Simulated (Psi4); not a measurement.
CH5Si (SMILES C[SiH2-]), charge -1, singlet, at the geometry of the source list (a gas-phase anion, which may not be bound at this level), with bond 4-1 at 2.2 times its length.

The Psi4 input:
```
memory 2 GB

molecule mol {
-1 1
C     0.000000    0.198748   -0.787253
Si    0.000000    0.198748    1.092916
H     0.000000   -0.821014   -1.179150
H    -1.942908    1.320486   -1.649426
H     0.883140    0.708629   -1.179150
H    -1.204844   -0.496869    1.615895
H     1.204844   -0.496869    1.615895
}

set {
  basis 6-31g**
  reference rhf
  stability_analysis check
  scf_type pk
}

energy('scf')
print_variables()
```

Q: What does this run give for the total energy, number of basis functions?

A: 
The total energy is -329.4375 Eh and the number of basis functions is 59. The energy is that of the restricted closed-shell solution; with a C–H bond stretched this far, an unrestricted solution may lie lower.

A gas-phase anion may not be bound at this level; its values then depend on the basis.
